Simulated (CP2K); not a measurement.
# C2H5FS2 (SMILES CC(F)(S)S) at AM1

Aim: the vertical ionisation energy of C2H5FS2 at AM1, from 2 runs. 

The calculation is run with CP2K 2026.2.

## Step 1: Starting point

The species is C2H5FS2 (10 atoms), meant as a singlet with charge 0. SMILES: `CC(F)(S)S`. Geometry: relaxed at GFN2-xTB. This is one conformer, not always the lowest.

Bond lengths: C1–C2 1.513 Å, C2–F3 1.361 Å, C2–S4 1.844 Å, C2–S5 1.850 Å, C1–H6 1.086 Å, C1–H7 1.089 Å, C1–H8 1.089 Å, S4–H9 1.330 Å, S5–H10 1.332 Å. Some angles: C1–C2–F3 109.7°, C1–C2–S4 111.8°, C1–C2–S5 111.9°, F3–C2–S4 106.8°, F3–C2–S5 108.4°, S4–C2–S5 108.1°, C2–C1–H6 110.0°, C2–C1–H7 109.9°, C2–C1–H8 109.3°, C2–S4–H9 94.3°.

## Step 2: Energy and forces at AM1

Contents of qs.inp:

```
&FORCE_EVAL
    METHOD QUICKSTEP
    &DFT
        CHARGE 0
        MULTIPLICITY 1
        ! Quickstep
        &QS
            METHOD AM1
            EPS_DEFAULT 1.0E-10
            &SE
                &COULOMB
                    CUTOFF [angstrom] 50
                    RC_RANGE [angstrom] 0
                &END
                &EXCHANGE
                    CUTOFF [angstrom] 50
                    RC_RANGE [angstrom] 0
                &END
            &END
        &END
        ! no periodic images
        &POISSON
            PERIODIC NONE
            POISSON_SOLVER ANALYTIC
        &END
        &SCF
            SCF_GUESS ATOMIC
            EPS_SCF 1.0E-06
            MAX_SCF 100
            ADDED_MOS 4
            &DIAGONALIZATION
                ALGORITHM STANDARD
            &END
            &MIXING
                METHOD DIRECT_P_MIXING
                ALPHA 0.4
            &END
        &END
        &PRINT
            &MOMENTS
                PERIODIC F
                REFERENCE COM
                MAX_MOMENT 1
            &END
            &MO ON
                ENERGIES T
                OCCUPATION_NUMBERS T
                NDIGITS 6
                &EACH
                    QS_SCF 0
                &END
                ADD_LAST NUMERIC
            &END
            &HIRSHFELD OFF
            &END
        &END
    &END
    &SUBSYS
        &CELL
            ABC [angstrom] 11.8 11.2 11.3
            PERIODIC NONE
        &END
        &COORD
            UNIT bohr
            C      0.1020641    -2.0375783     0.0033637
            C     -0.3959732     0.7102725    -0.6129327
            F     -0.6227970     1.0004777    -3.1585827
            S     -3.3752209     1.8353020     0.8009793
            S      2.1860163     2.7836422     0.5052939
            H      0.3668714    -2.2659895     2.0262588
            H      1.7916682    -2.6800474    -0.9807301
            H     -1.4997433    -3.1739840    -0.6093422
            H     -2.4489150     1.9392181     3.1359060
            H      3.8960484     1.8886868    -1.1102330
        &END
        &TOPOLOGY
            &CENTER_COORDINATES
            &END
        &END
    &END
    &PRINT
        &FORCES ON
        &END
    &END
&END
&GLOBAL
    PROJECT_NAME qs
    RUN_TYPE ENERGY_FORCE
    PRINT_LEVEL MEDIUM
&END
```

On the command line:

```bash
$ OMP_NUM_THREADS=1 cp2k.psmp qs.inp > qs.out
```

Output:

```text
CP2K| version string:                                       CP2K version 2026.2
[...]
 GLOBAL| Method name                                                        CP2K
[...]
 GLOBAL| Run type                                                   ENERGY_FORCE
[...]
                             - Atoms:                                         10
[...]
                             - Spherical basis functions:                     25
[...]
 Number of electrons:                                                         32
[...]
     1 P_Mix/Diag. 0.40E+00    0.0     0.85009412       -38.0626059964 -3.81E+01
[...]
    19 DIIS/Diag.  0.10E-06    0.0     0.00000027       -44.0386691181 -2.89E-12
  *** SCF run converged in    19 steps ***
  Core-core repulsion energy [eV]:                           2462.08010376195352
  Core Hamiltonian energy [eV]:                             -1932.33708817188881
  Two-electron integral energy [eV]:                        -3456.19229098986671
  Electronic energy [eV]:                                   -3660.43323366682262
  Total energy [eV]:                                        -1198.35312990486841
  Atomic reference energy [eV]:                              1197.06435672394673
  Heat of formation [kcal/mol]:                               -29.71981793780865
[...]
 SE_DIPOLE| Moment [Debye]         -1.33379876       2.21194059      -0.90319463
 SE_DIPOLE| Derivative [a.u.]       0.00000000       0.00000000       0.00000000
 ENERGY| Total FORCE_EVAL ( QS ) energy [hartree]            -44.038669118114058
 FORCES| Atomic forces [hartree/bohr]
 FORCES|   Atom     x               y               z               |f|
 FORCES|      1 -1.45160545E-03  1.54813806E-02  4.36015982E-03   1.61490340E-02
 FORCES|      2 -4.65917232E-03  1.53959182E-02  9.97004052E-03   1.89246900E-02
 FORCES|      3 -3.32942405E-03  2.14510184E-03 -2.84536741E-02   2.87280019E-02
 FORCES|      4  1.61986307E-02 -4.17007234E-03  5.80447932E-03   1.77052851E-02
 FORCES|      5 -7.96241518E-03 -1.16887858E-02 -9.06324430E-04   1.41721273E-02
 FORCES|      6  2.90555688E-03 -2.69961625E-03  2.18634036E-02   2.22202296E-02
 FORCES|      7  1.74193544E-02 -6.96309169E-03 -1.01621846E-02   2.13351482E-02
 FORCES|      8 -1.68541338E-02 -1.27330363E-02 -6.53406686E-03   2.21107682E-02
 FORCES|      9 -4.73075773E-03  1.43387182E-03  6.69532277E-04   4.98841964E-03
 FORCES|     10  2.46396660E-03  3.79832981E-03  3.38863443E-03   5.65519973E-03
 FORCES| Sum     2.49800181E-16  5.55111512E-17  4.30211422E-16
 FORCES| Total atomic force                                       5.00563169E-16
[...]
```

It took 0.46 s on 1 thread of Arm Neoverse N1, shared host; peak memory 0.13 GiB.

## Step 3: The doublet cation at the same level

Contents of job.inp:

```
&GLOBAL
  PROJECT job
  RUN_TYPE ENERGY_FORCE
  PRINT_LEVEL MEDIUM
&END

&FORCE_EVAL
  METHOD QUICKSTEP
  &DFT
    CHARGE 1
    MULTIPLICITY 2
    SPIN_POLARIZED T
    ! Quickstep
    &QS
      METHOD AM1
      EPS_DEFAULT 1.0E-10
      &SE
        &COULOMB
          CUTOFF [angstrom] 50
          RC_RANGE [angstrom] 0
        &END
        &EXCHANGE
          CUTOFF [angstrom] 50
          RC_RANGE [angstrom] 0
        &END
      &END
    &END
    ! isolated system
    &POISSON
      PERIODIC NONE
      POISSON_SOLVER ANALYTIC
    &END
    &SCF
      SCF_GUESS ATOMIC
      EPS_SCF 1.0E-06
      MAX_SCF 150
      ADDED_MOS 2
      &DIAGONALIZATION
        ALGORITHM STANDARD
      &END
      &MIXING
        METHOD DIRECT_P_MIXING
        ALPHA 0.4
      &END
    &END
    &PRINT
      &MOMENTS
        PERIODIC F
        REFERENCE COM
        MAX_MOMENT 1
      &END
      &MO ON
        ENERGIES T
        OCCUPATION_NUMBERS T
        NDIGITS 6
        &EACH
          QS_SCF 0
        &END
        ADD_LAST NUMERIC
      &END
      &HIRSHFELD OFF
      &END
    &END
  &END
  ! structure
  &SUBSYS
    &CELL
      ABC 11.8 11.2 11.3
      PERIODIC NONE
    &END
    &COORD
      UNIT bohr
      C      0.1020641    -2.0375783     0.0033637
      C     -0.3959732     0.7102725    -0.6129327
      F     -0.6227970     1.0004777    -3.1585827
      S     -3.3752209     1.8353020     0.8009793
      S      2.1860163     2.7836422     0.5052939
      H      0.3668714    -2.2659895     2.0262588
      H      1.7916682    -2.6800474    -0.9807301
      H     -1.4997433    -3.1739840    -0.6093422
      H     -2.4489150     1.9392181     3.1359060
      H      3.8960484     1.8886868    -1.1102330
    &END
    &TOPOLOGY
      &CENTER_COORDINATES
      &END
    &END
  &END
  &PRINT
    &FORCES ON
    &END
  &END
&END
```

On the command line:

```bash
$ OMP_NUM_THREADS=1 cp2k.psmp -i job.inp -o job.out
```

Output:

```text
CP2K| version string:                                       CP2K version 2026.2
[...]
 GLOBAL| Method name                                                        CP2K
[...]
 GLOBAL| Run type                                                   ENERGY_FORCE
[...]
                             - Atoms:                                         10
[...]
                             - Spherical basis functions:                     25
[...]
 Number of electrons:                                                         16
[...]
     1 P_Mix/Diag. 0.40E+00    0.0     0.42139339       -37.5595180101 -3.76E+01
[...]
    39 DIIS/Diag.  0.39E-06    0.0     0.00000100       -43.7038817882 -6.04E-12
  *** SCF run converged in    39 steps ***
  Core-core repulsion energy [eV]:                           2462.08010376195352
  Core Hamiltonian energy [eV]:                             -1884.93117960319137
  Two-electron integral energy [eV]:                        -3532.78405503899603
  Electronic energy [eV]:                                   -3651.32320712268893
  Total energy [eV]:                                        -1189.24310336073563
  Atomic reference energy [eV]:                              1197.06435672394673
  Heat of formation [kcal/mol]:                               180.36240157781359
[...]
 SE_DIPOLE| Moment [Debye]          3.10531384       1.04867502      -2.77240368
 SE_DIPOLE| Derivative [a.u.]       0.00000000       0.00000000       0.00000000
 ENERGY| Total FORCE_EVAL ( QS ) energy [hartree]            -43.703881788222290
 FORCES| Atomic forces [hartree/bohr]
 FORCES|   Atom     x               y               z               |f|
 FORCES|      1 -1.08038198E-02  1.52966395E-02  9.82529956E-03   2.11481965E-02
 FORCES|      2  7.70330095E-03  1.28038693E-02  4.07542171E-03   1.54883497E-02
 FORCES|      3 -5.24897324E-03  3.37663344E-03 -2.73815239E-02   2.80838250E-02
 FORCES|      4  1.72625857E-02 -1.02240298E-03  5.18151917E-03   1.80524324E-02
 FORCES|      5 -1.55365985E-02 -9.59562412E-03  4.63735958E-03   1.88405679E-02
 FORCES|      6  4.85446931E-03 -3.81468589E-03  2.31773177E-02   2.39855322E-02
 FORCES|      7  1.88330086E-02 -7.00801943E-03 -1.17573607E-02   2.32815394E-02
 FORCES|      8 -1.64664473E-02 -1.54192932E-02 -8.04798149E-03   2.39513777E-02
 FORCES|      9 -4.82596125E-03  1.09044597E-03  1.63255931E-03   5.21001193E-03
 FORCES|     10  4.22843547E-03  4.29243737E-03 -1.34261091E-03   6.17311017E-03
 FORCES| Sum    -1.31838984E-15 -9.29811783E-16  1.99493200E-15
 FORCES| Total atomic force                                       2.56562963E-15
[...]
```

It took 0.59 s on 1 thread of Arm Neoverse N1, shared host; peak memory 0.13 GiB.

## Step 4: What came out

Level: AM1.

| quantity | value |
| --- | --- |
| singlet C2H5FS2: total energy | -44.03867 Eh |
| singlet C2H5FS2: dipole moment | 2.74 D |
| singlet C2H5FS2: HOMO energy | -9.41 eV |
| singlet C2H5FS2: LUMO energy | -0.38 eV |
| singlet C2H5FS2: HOMO–LUMO gap | 9.04 eV |
| singlet C2H5FS2: heat of formation at this unrelaxed shape | -29.7 kcal/mol |
| singlet C2H5FS2: largest force on an atom | 1.477 eV/Å |
| doublet cation: total energy | -43.70388 Eh |
| doublet cation: HOMO energy (highest over α and β) | -14.17 eV |
| doublet cation: LUMO energy (lowest over α and β) | -8.75 eV |
| doublet cation: heat of formation at this unrelaxed shape | 180.4 kcal/mol |
| doublet cation: largest force on an atom | 1.444 eV/Å |
| vertical ionisation energy (to the doublet cation) | 9.110 eV |

In words: Removing an electron at fixed nuclei costs 9.11 eV (879 kJ/mol). The largest force (singlet C2H5FS2) is 1.48 eV/Å: the shape isn't a stationary point for this species at this level.
